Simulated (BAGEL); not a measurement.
# CH3NO (SMILES C=NO): B3LYP/6-31G(d) (density fitting with cc-pvqz-jkfit, spherical functions)

Aim: the energy change on altering one bond length of CH3NO at B3LYP/6-31G* (density fitting with cc-pvqz-jkfit, spherical functions), from 2 runs. 

Program for the calculation: BAGEL 1.2.2.

**1. The system as given**

The species is CH3NO (6 atoms), meant as a singlet with charge 0. As SMILES, `C=NO`. Geometry: relaxed at PBE0-D4/def2-TZVP. This is one conformer, not always the lowest.

Bond lengths: C1–N2 1.263 Å, N2–O3 1.378 Å, C1–H4 1.083 Å, C1–H5 1.089 Å, O3–H6 0.961 Å. Angles: C1–N2–O3 112.0°, N2–C1–H4 116.5°, N2–C1–H5 122.7°, N2–O3–H6 103.2°, H4–C1–H5 120.7°.

**2. A single-point energy at B3LYP/6-31G(d) (density fitting with cc-pvqz-jkfit, spherical functions)**

Contents of job.json:

```json
{ "bagel" : [

{
  "title" : "molecule",
  "basis" : "6-31gs.json",
  "df_basis" : "cc-pvqz-jkfit",
  "angstrom" : true,
  "geometry" : [
    { "atom" : "C", "xyz" : [   -0.641460,    0.275060,   -0.529500 ] },
    { "atom" : "N", "xyz" : [   -0.060370,   -0.588400,    0.185960 ] },
    { "atom" : "O", "xyz" : [    1.092090,   -0.094130,    0.757850 ] },
    { "atom" : "H", "xyz" : [   -1.557810,   -0.036720,   -1.015390 ] },
    { "atom" : "H", "xyz" : [   -0.256650,    1.285210,   -0.662960 ] },
    { "atom" : "H", "xyz" : [    1.424190,   -0.841030,    1.264030 ] }
  ]
},
{ "title" : "ks", "xc_func" : "b3lyp" },
{ "title" : "print", "file" : "orbitals.molden", "orbitals" : true }

]}
```

The basis set 6-31G* is read from a file made from the Basis Set Exchange's data (not shown).

Command:

```
BAGEL_NUM_THREADS=1 BAGEL job.json > job.out
```

Output:

```text
* using 1 threads per process

  ===============================================================
  ===============================================================

  *** Geometry ***

  { "atom" : "C", "xyz" : [     -1.212184,      0.519788,     -1.000610 ] },
  { "atom" : "N", "xyz" : [     -0.114083,     -1.111915,      0.351413 ] },
  { "atom" : "O", "xyz" : [      2.063751,     -0.177880,      1.432129 ] },
  { "atom" : "H", "xyz" : [     -2.943834,     -0.069391,     -1.918809 ] },
  { "atom" : "H", "xyz" : [     -0.484998,      2.428695,     -1.252813 ] },
  { "atom" : "H", "xyz" : [      2.691329,     -1.589316,      2.388671 ] },

  Number of auxiliary basis functions:      471

  Since a DF basis is specified, we compute 2- and 3-index integrals:
    o Being stored without compression. Storage requirement is 0.009 GB

  Number of basis functions:       48
  Number of electrons      :       24

    * METHOD: MOLECULE                             0.11

  *** Kohn-Sham DFT ***

    * Removing 9412 points whose weight is below 1.00e-10
    * Grid points: 80024

  === Nuclear Repulsion ===
    71.3377561241

       - DIIS with orbital gradients will be used.

  === KS iteration (b3lyp / 6-31gs.json) ===
      0       -148.77290686          0.16965834           0.11
      1       -123.43842100          0.24305874           0.10
      2       -146.92308315          0.21877608           0.09
      3       -166.89855897          0.12689313           0.08
      4       -169.02659322          0.06438650           0.08
      5       -169.42848330          0.04815421           0.11
      6       -169.25825645          0.05448510           0.10
      7       -169.75443008          0.01850903           0.09
      8       -169.80307537          0.00195891           0.13
      9       -169.80371533          0.00044406           0.09
     10       -169.80374434          0.00005328           0.12
     11       -169.80374468          0.00003702           0.10
     12       -169.80374493          0.00000486           0.09
     13       -169.80374493          0.00000259           0.09
     14       -169.80374493          0.00000145           0.10
     15       -169.80374493          0.00000008           0.10
     16       -169.80374493          0.00000003           0.09
     17       -169.80374493          0.00000002           0.09
     18       -169.80374493          0.00000000           0.09
    * SCF iteration converged.

    * Permanent dipole moment:
           (    0.000431,    -0.006201,     0.002662) a.u.

    * METHOD: KS                                   2.09

    * METHOD: PRINT                                0.00

  ===============================================================
```

It took 2.5 s on 1 thread of Intel Xeon 6975P-C (Granite Rapids), shared host; peak memory 0.2 GiB.

**3. The distorted shape**

Contents of input.json:

```json
{ "bagel" : [

{
  "title" : "molecule",
  "basis" : "6-31gs.json",
  "df_basis" : "cc-pvqz-jkfit",
  "angstrom" : true,
  "geometry" : [
    { "atom" : "C", "xyz" : [      -0.183261,       0.430958,      -0.286543 ] },
    { "atom" : "N", "xyz" : [       0.397829,      -0.432502,       0.428917 ] },
    { "atom" : "O", "xyz" : [       1.550289,       0.061768,       1.000807 ] },
    { "atom" : "H", "xyz" : [      -1.557810,      -0.036720,      -1.015390 ] },
    { "atom" : "H", "xyz" : [       0.201549,       1.441108,      -0.420003 ] },
    { "atom" : "H", "xyz" : [       1.882389,      -0.685132,       1.506987 ] }
  ]
},

{
  "title" : "ks",
  "xc_func" : "b3lyp"
},

{
  "title" : "print",
  "file" : "orbitals.molden",
  "orbitals" : true
}

]}
```

The basis set 6-31G* is read from a file made from the Basis Set Exchange's data (not shown).

Command:

```
BAGEL_NUM_THREADS=1 BAGEL input.json > input.out
```

Output:

```text
* using 1 threads per process

  ===============================================================
  ===============================================================

  *** Geometry ***

  { "atom" : "C", "xyz" : [     -0.346313,      0.814393,     -0.541488 ] },
  { "atom" : "N", "xyz" : [      0.751788,     -0.817310,      0.810536 ] },
  { "atom" : "O", "xyz" : [      2.929622,      0.116725,      1.891251 ] },
  { "atom" : "H", "xyz" : [     -2.943834,     -0.069391,     -1.918809 ] },
  { "atom" : "H", "xyz" : [      0.380872,      2.723299,     -0.793691 ] },
  { "atom" : "H", "xyz" : [      3.557200,     -1.294712,      2.847793 ] },

  Number of auxiliary basis functions:      471

  Since a DF basis is specified, we compute 2- and 3-index integrals:
    o Being stored without compression. Storage requirement is 0.009 GB

  Number of basis functions:       48
  Number of electrons      :       24

    * METHOD: MOLECULE                             0.11

  *** Kohn-Sham DFT ***

    * Removing 8867 points whose weight is below 1.00e-10
    * Grid points: 80569

  === Nuclear Repulsion ===
    69.7521496973

       - DIIS with orbital gradients will be used.

  === KS iteration (b3lyp / 6-31gs.json) ===
      0       -149.08406259          0.16864888           0.11
      1       -132.35098650          0.24903427           0.12
      2       -148.35647020          0.20056164           0.10
      3       -168.38725474          0.08866713           0.08
      4       -169.45912506          0.03675101           0.08
      5       -169.45654551          0.03882441           0.08
      6       -169.55650820          0.03065973           0.10
      7       -169.65879986          0.01978553           0.11
      8       -169.71997356          0.00552020           0.13
      9       -169.72525105          0.00085537           0.09
     10       -169.72538949          0.00013781           0.09
     11       -169.72539460          0.00004012           0.10
     12       -169.72539469          0.00003290           0.09
     13       -169.72539479          0.00002063           0.09
     14       -169.72539485          0.00000333           0.09
     15       -169.72539486          0.00000048           0.09
     16       -169.72539486          0.00000036           0.09
     17       -169.72539486          0.00000005           0.08
     18       -169.72539486          0.00000001           0.09
     19       -169.72539486          0.00000000           0.09
    * SCF iteration converged.

    * Permanent dipole moment:
           (   -0.143073,    -0.035183,    -0.081046) a.u.

    * METHOD: KS                                   2.12

    * METHOD: PRINT                                0.00

  ===============================================================
```

Run time: 2.5 s. Hardware: 1 thread of Intel Xeon 6975P-C (Granite Rapids), shared host; peak memory 0.2 GiB.

**4. Outcome**

At B3LYP/6-31G* (density fitting with cc-pvqz-jkfit, spherical functions):

| quantity | value |
| --- | --- |
| first shape: total energy | -169.80374 Eh |
| first shape: dipole moment | 0.02 D |
| first shape: HOMO energy | -7.16 eV |
| first shape: LUMO energy | 0.08 eV |
| first shape: HOMO–LUMO gap | 7.24 eV |
| distorted shape: total energy | -169.72539 Eh |
| distorted shape: dipole moment | 0.43 D |
| distorted shape: HOMO energy | -7.32 eV |
| distorted shape: LUMO energy | -0.64 eV |
| distorted shape: HOMO–LUMO gap | 6.68 eV |
| energy change with the C1–H4 bond stretched from 1.083 to 1.625 Å | 2.132 eV |

What this shows: With the C1–H4 bond stretched from 1.083 to 1.625 Å the energy rises by 2.13 eV (49 kcal/mol). The first shape isn't relaxed at this level, so the change isn't measured from a minimum.
